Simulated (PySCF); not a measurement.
A molecule has these computed properties:

```
Property                                                                                                Value
-------------------------------------------------------------------------------------------------  ----------
mean static polarisability (PBE/def2-TZVPD, PySCF; gas phase, geometry B3LYP-D3(BJ)/def2-TZVP)     28.7 bohr³
highest occupied level (r2SCAN/def2-TZVPD, PySCF; gas phase, geometry B3LYP-D3(BJ)/def2-TZVP)        -6.78 eV
highest occupied level (PBE/def2-TZVPD, PySCF; gas phase, geometry B3LYP-D3(BJ)/def2-TZVP)           -6.56 eV
orbital gap (PBE/def2-TZVPD, PySCF; gas phase, geometry B3LYP-D3(BJ)/def2-TZVP)                       5.64 eV
mean static polarisability (r2SCAN/def2-TZVPD, PySCF; gas phase, geometry B3LYP-D3(BJ)/def2-TZVP)  28.0 bohr³
orbital gap (r2SCAN/def2-TZVPD, PySCF; gas phase, geometry B3LYP-D3(BJ)/def2-TZVP)                    6.15 eV
dipole moment (PBE/def2-TZVPD, PySCF; gas phase, geometry B3LYP-D3(BJ)/def2-TZVP)                      1.28 D
dipole moment (r2SCAN/def2-TZVPD, PySCF; gas phase, geometry B3LYP-D3(BJ)/def2-TZVP)                   1.33 D
```

Question: To which candidate do these values belong?
A. CH3AlF2 (SMILES [CH3][Al]([F])[F], charge +1, multiplicity 2)
B. FGa (SMILES [F][Ga])
C. FNa (SMILES [F][Na])
D. C2H3F (SMILES C=CF)

Answer: D, C2H3F (SMILES C=CF). The others differ: FNa (SMILES [F][Na]) has dipole moment 7.81 D (PBE/def2-TZVPD, PySCF; gas phase, geometry B3LYP-D3(BJ)/def2-TZVPD) and dipole moment 8.06 D (r2SCAN/def2-TZVPD, PySCF; gas phase, geometry B3LYP-D3(BJ)/def2-TZVPD); FGa (SMILES [F][Ga]) has dipole moment 2.31 D (PBE/def2-TZVPD, PySCF; gas phase, geometry B3LYP-D3(BJ)/def2-TZVPD) and dipole moment 2.26 D (r2SCAN/def2-TZVPD, PySCF; gas phase, geometry B3LYP-D3(BJ)/def2-TZVPD); CH3AlF2 (SMILES [CH3][Al]([F])[F], charge +1, multiplicity 2) has mean static polarisability 34.8 bohr³ (PBE/def2-TZVPD, PySCF; gas phase, geometry TPSSh-D3(BJ)/def2-SVP) and mean static polarisability 32.0 bohr³ (r2SCAN/def2-TZVPD, PySCF; gas phase, geometry TPSSh-D3(BJ)/def2-SVP).
